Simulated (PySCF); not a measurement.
Isobutyraldehyde, C4H8O.
Z-matrix (Å and degrees, PBE0-D3(BJ)/def2-TZVP geometry), rows numbered from 1:
```
C 
C   1  1.5255
C   2  1.5257  1  111.37
C   2  1.5040  1  109.14  3   120.33
O   4  1.1993  2  125.71  1   119.99
H   1  1.0918  2  110.29  3    57.81
H   1  1.0939  2  110.99  3   -61.34
H   1  1.0917  2  111.53  3   178.04
H   2  1.0929  1  110.12  3  -122.39
H   3  1.0918  2  110.27  1   -57.39
H   3  1.0917  2  111.54  1  -177.64
H   3  1.0939  2  110.97  1    61.73
H   4  1.1156  2  113.86  1   -60.08
```

Theory: PBE0-D3(BJ)/def2-TZVP geometry optimisation, gas phase (PySCF).

Take the most abundant isotopes and a rigid rotor. The values belong to one conformer with, in the numbering `[CH3:1][CH:2]([CH3:3])[CH:4]=[O:5]`, C1–C2–C4–O5 120°.

What are A, B and C (MHz)?

Ia = 64.97, Ib = 134.34, Ic = 177.78 u·Å²; 505379 MHz·u·Å²/I gives A = 7778, B = 3762, C = 2843 MHz.

Classify the top.

An asymmetric top; Ray's κ = -0.628.

What does the inertial defect say?

Not planar: Δ = Ic − Ia − Ib = -21.53 u·Å². For a rigid frame Δ = −2 Σ m c², so Σ m c² = 10.77 u·Å² lies off the ab plane: 7.30 from hydrogen and 3.47 from heavier atoms. The atom farthest from that plane is 1.48 Å away.

Give the coordinates in the principal-axis frame, origin at the centre of mass.

The sense of each axis is arbitrary; atoms in the order of the calculation.
```csv
atom,mass (u),a (Å),b (Å),c (Å)
C1,12.000,-1.217,1.254,-0.047
C2,12.000,-0.437,0.000,0.336
C3,12.000,-1.195,-1.266,-0.050
C4,12.000,0.890,0.010,-0.371
O5,15.995,1.966,0.003,0.159
H6,1.008,-2.199,1.250,0.431
H7,1.008,-1.376,1.301,-1.128
H8,1.008,-0.693,2.161,0.259
H9,1.008,-0.229,0.000,1.409
H10,1.008,-2.179,-1.277,0.423
H11,1.008,-0.658,-2.165,0.260
H12,1.008,-1.347,-1.317,-1.132
H13,1.008,0.808,0.024,-1.484
```

Which lines would a microwave search look for?

The dipole components are |μa| = 2.85 D, |μb| = 0.00 D, |μc| = 0.62 D; the mirror of this Cs structure is the ac plane, so μb vanishes by symmetry and there are no b-type lines. The squared components, which scale the intensities, stand as 1.00 : 0.05 (a : c). Some lines, for components of 0.1 D or more:

```
type  branch         J(Ka,Kc)    MHz  lower level (cm⁻¹)
   a       Q  1(1,0) ← 1(1,1)    919               0.354
   a       Q  2(1,1) ← 2(1,2)   2757               0.764
   c       Q  2(1,2) ← 2(0,2)   3238               0.656
   c       Q  1(1,1) ← 1(0,1)   4017               0.220
   a       R  1(0,1) ← 0(0,0)   6605               0.000
   c       R  1(1,0) ← 0(0,0)  11540               0.000
   c       Q  2(2,1) ← 2(1,1)  12050               0.856
   a       R  2(1,2) ← 1(1,1)  12290               0.354
   a       R  2(0,2) ← 1(0,1)  13069               0.220
   a       R  2(1,1) ← 1(1,0)  14128               0.385
   c       R  2(1,1) ← 1(0,1)  19064               0.220
   c       R  2(2,0) ← 1(1,0)  26319               0.385
```

Estimate the classical rotational partition function at 50 K, 298.15 K and 500 K.

Point group Cs, symmetry number σ = 1; q = (√π/σ)·√((kT/h)³/(ABC)), k/h = 20836.6 MHz/K: 6540 at 50 K, 95200 at 298.15 K, 207000 at 500 K.

Stationary, but not proved a minimum. No vibrational averaging or centrifugal distortion is included, and the geometry carries the error of its method. A rigid rotor knows nothing of internal rotation, which can split or shift real lines.

Timing: the PBE0-D3(BJ)/def2-TZVP geometry optimisation behind this (13 atoms in its input) took 22 s (wall time) on one thread of AMD EPYC 9R45, with a peak memory of 0.83 GiB. The host was shared, so the time is rough.
